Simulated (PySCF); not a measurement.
## Stationary points of FSN

Level of theory: r2SCAN/[S def2-TZVP, N def2-TZVP, F def2-TZVP], no relativity, density fitting, PySCF.

Relaxations began from a few typed shapes. The search is not exhaustive: other isomers or separated fragments can lie lower, and high-lying points may rest on an excited occupation.

(1) Order these stationary points by electronic energy, lowest first, in kJ/mol from the lowest minimum.
A. singlet C∞v: S–F 1.835 Å, S–N 1.448 Å; F–S–N 180.0°
B. singlet Cs: S–F 1.665 Å, S–N 1.443 Å; F–S–N 116.5°

(2) Which of them are minima?

## Answers

(1) B (0.0), A (139.8).

(2) By energy in kJ/mol, 0.0: minimum; 139.8: saddle point, 2 imaginary modes.

Counting electrons, sulfur keeps 2 of its valence electrons outside its bonds, so the VSEPR class is AX2E1 and the expected shape is bent; with unlike ligands the computed point group is Cs.

Of two timed runs behind this (inputs of 3 atoms), the shorter took 28 s of wall time and the longer 37 s, on 2 threads of Arm Neoverse V1. The hosts were shared with other jobs.
